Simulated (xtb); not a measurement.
A geometry relaxed with xtb with GFN2-xTB, charge 0, multiplicity 1:

```xyz
4

C      0.5889     0.0443     0.2552
C     -0.5889    -0.0443     0.0823
H      1.6248     0.1222     0.4071
H     -1.6248    -0.1222    -0.0695
```

Write the SMILES and the bond lengths and angles.

`C#C`
Bonds (Å): C1–C2 1.194, C1–H3 1.050, C2–H4 1.050. Bond angles (°): C2–C1–H3 180.0, C1–C2–H4 180.0.
